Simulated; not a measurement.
Two structures of CH4FNO, singlet, reached by relaxing down either side of one saddle point (PBE0-D4/def2-TZVP). Energies are electronic, without zero-point energy. Program: an electronic-structure code. Basis: def2-TZVPP and def2-QZVPP. Cores are frozen in the correlated methods. Extrapolation: Hartree–Fock as exp(−7.88 √X), correlation as X^−2.97. First:

```csv
atom,x (Å),y (Å),z (Å)
H1,-0.8212,0.1041,0.8815
N2,0.1194,-0.2710,0.8962
C3,0.8310,-0.2702,-0.2321
H4,1.8414,-0.6941,-0.1324
O5,0.4328,0.1557,-1.3076
H6,-1.0310,0.6881,-1.1246
F7,-1.8776,0.9235,-0.7282
H8,0.5054,-0.6359,1.7473
```

Second:

H1  (-1.267, 0.377, 0.493)
N2  (0.090, -0.254, 0.876)
C3  (0.817, -0.281, -0.166)
H4  (1.834, -0.672, -0.208)
O5  (0.409, 0.171, -1.331)
H6  (-0.510, 0.508, -1.227)
F7  (-1.911, 0.788, -0.134)
H8  (0.538, -0.636, 1.697)
(Å)

Problem. Which bonds change from the first to the second?

Solution. CH₃NO ([NH2][CH][O]) + HF → CH₃NO ([NH][CH][OH]) + HF; bonds formed: H1–F7, O5–H6; bonds broken: H1–N2, H6–F7.

Problem. Give the saddle point's structure and its height above each. (Judge from chemistry; the value comes from the calculation.)

Solution. The calculation gives: 63.1 kJ/mol above the first and 22.4 kJ/mol above the second (CCSD(T) at an estimated basis limit (MP2 extrapolated from triple and quadruple zeta, plus CCSD(T) − MP2 in triple zeta)).
```xyz
8
angstrom
H -1.0101 0.2603 0.5548
N 0.0485 -0.2336 0.8586
C 0.7788 -0.2570 -0.2024
H 1.7930 -0.6552 -0.2112
O 0.3401 0.1959 -1.3221
H -0.6410 0.5311 -1.1130
F -1.7387 0.7565 -0.2804
H 0.4295 -0.5981 1.7158
```

No T1 diagnostic of these runs exceeds 0.016.

Labels in which every atom is bracketed show which atoms are joined, not bond orders.

For scale, one of the runs: CCSD(T)/def2-TZVPP, 180 basis functions, launched by `dft run in.yaml --threads 2 --pin off --events-out ev --progress --plain --max-ram 4352MiB`. Hardware: 2 CPU threads, shared host. Wall time 60 s; peak host memory 1.9 GiB.
